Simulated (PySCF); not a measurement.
C2H6S, charge -1, doublet, at the geometry of the source list (a state made from the parent by changing its charge; the spin is typed, not shown lowest) (in this run its highest filled SCF level lies above zero, so its values depend strongly on the basis, on diffuse functions most of all); MP2/def2-SVPD (PySCF).

The PySCF input:
```python
from pyscf import gto, scf, mp

mol = gto.M(
    atom='''
C     1.28920000    0.41960000    0.22650000
S     0.02880000    0.52940000   -1.07260000
C    -1.28860000   -0.40750000   -0.25100000
H     1.53640000   -0.62310000    0.40600000
H     2.16240000    0.95180000   -0.13410000
H     0.91720000    0.88640000    1.13440000
H    -0.94620000   -1.41970000   -0.05390000
H    -2.13390000   -0.42670000   -0.92980000
H    -1.56550000    0.08980000    0.67460000
''',
    basis='def2-svpd',
    charge=-1,
    spin=1,
    verbose=4,
)

mf = scf.UHF(mol)
mf.kernel()

pt = mp.MP2(mf, frozen=7)
pt.kernel()
print('E(MP2) = %.10f' % pt.e_tot)
```

The log (banner, timings and long lists left out):

```
PySCF version 2.14.0

[INPUT] verbose = 4
[INPUT] num. atoms = 9
[INPUT] num. electrons = 35
[INPUT] charge = -1
[INPUT] spin (= nelec alpha-beta = 2S) = 1
[INPUT] symmetry False subgroup None
[INPUT] Mole.unit = angstrom
[INPUT] Symbol           X                Y                Z      unit          X                Y                Z       unit  Magmom
[INPUT]  1 C      1.289200000000   0.419600000000   0.226500000000 AA    2.436234919789   0.792929081867   0.428022967214 Bohr   0.0
[INPUT]  2 S      0.028800000000   0.529400000000  -1.072600000000 AA    0.054424112387   1.000421010345  -2.026920241208 Bohr   0.0
[INPUT]  3 C     -1.288600000000  -0.407500000000  -0.251000000000 AA   -2.435101084115  -0.770063395760  -0.474321257266 Bohr   0.0
[INPUT]  4 H      1.536400000000  -0.623100000000   0.406000000000 AA    2.903375217782  -1.177488348216   0.767228806573 Bohr   0.0
[INPUT]  5 H      2.162400000000   0.951800000000  -0.134100000000 AA    4.086343771759   1.798641325361  -0.253412273304 Bohr   0.0
[INPUT]  6 H      0.917200000000   0.886400000000   1.134400000000 AA    1.733256801451   1.675053236814   2.143705315707 Bohr   0.0
[INPUT]  7 H     -0.946200000000  -1.419700000000  -0.053900000000 AA   -1.788058859063  -2.682844179045  -0.101856238114 Bohr   0.0
[INPUT]  8 H     -2.133900000000  -0.426700000000  -0.929800000000 AA   -4.032486577209  -0.806346137352  -1.757067350621 Bohr   0.0
[INPUT]  9 H     -1.565500000000   0.089800000000   0.674600000000 AA   -2.958366248007   0.169697405986   1.274809243632 Bohr   0.0

nuclear repulsion = 110.978209924772
number of shells = 51
number of NR pGTOs = 165
number of NR cGTOs = 115
basis = def2-svpd
ecp = {}

******** <class 'pyscf.scf.uhf.UHF'> ********
method = UHF
initial guess = minao
damping factor = 0
level_shift factor = 0
DIIS = <class 'pyscf.scf.diis.CDIIS'>
diis_start_cycle = 1
diis_space = 8
diis_damp = 0
SCF conv_tol = 1e-09
SCF conv_tol_grad = None
SCF max_cycles = 50
direct_scf = True
direct_scf_tol = 1e-13
number electrons alpha = 18  beta = 17
Set gradient conv threshold to 3.16228e-05
init E= -476.741331722946

cycle= 1 E= -476.420447954422  delta_E= 0.321  |g|= 0.24  |ddm|= 4.48
cycle= 2 E= -476.468128675181  delta_E= -0.0477  |g|= 0.113  |ddm|= 4.34
cycle= 3 E= -476.477888361713  delta_E= -0.00976  |g|= 0.032  |ddm|= 1.34
cycle= 4 E= -476.480997494732  delta_E= -0.00311  |g|= 0.0135  |ddm|= 1.48
cycle= 5 E= -476.482153551413  delta_E= -0.00116  |g|= 0.00783  |ddm|= 1.59
cycle= 6 E= -476.482613623197  delta_E= -0.00046  |g|= 0.00298  |ddm|= 1.57
cycle= 7 E= -476.482670560398  delta_E= -5.69e-05  |g|= 0.00113  |ddm|=  0.7
cycle= 8 E= -476.482676546462  delta_E= -5.99e-06  |g|= 0.000379  |ddm|= 0.274
cycle= 9 E= -476.482677208593  delta_E= -6.62e-07  |g|= 0.000153  |ddm|= 0.0941
cycle= 10 E= -476.482677344654  delta_E= -1.36e-07  |g|= 5.93e-05  |ddm|= 0.0458
cycle= 11 E= -476.482677366114  delta_E= -2.15e-08  |g|= 2.4e-05  |ddm|= 0.0187
cycle= 12 E= -476.482677370137  delta_E= -4.02e-09  |g|= 1.02e-05  |ddm|= 0.0101
cycle= 13 E= -476.482677370552  delta_E= -4.15e-10  |g|= 4.77e-06  |ddm|= 0.0025
Extra cycle  E= -476.482677370617  delta_E= -6.53e-11  |g|= 3.45e-06  |ddm|= 0.000312
converged SCF energy = -476.482677370617  <S^2> = 0.75177825  2S+1 = 2.0017775

******** <class 'pyscf.mp.ump2.UMP2'> ********
nocc = (np.int64(11), np.int64(10)), nmo = (108, 108)
frozen orbitals 7
E(UMP2) = -476.949954893943  E_corr = -0.46727752332542
E(SCS-UMP2) = -476.947991975273  E_corr = -0.465314604655696
E_corr(same-spin) = -0.110098180770932
E_corr(oppo-spin) = -0.357179342554488
E(MP2) = -476.9499548939
```
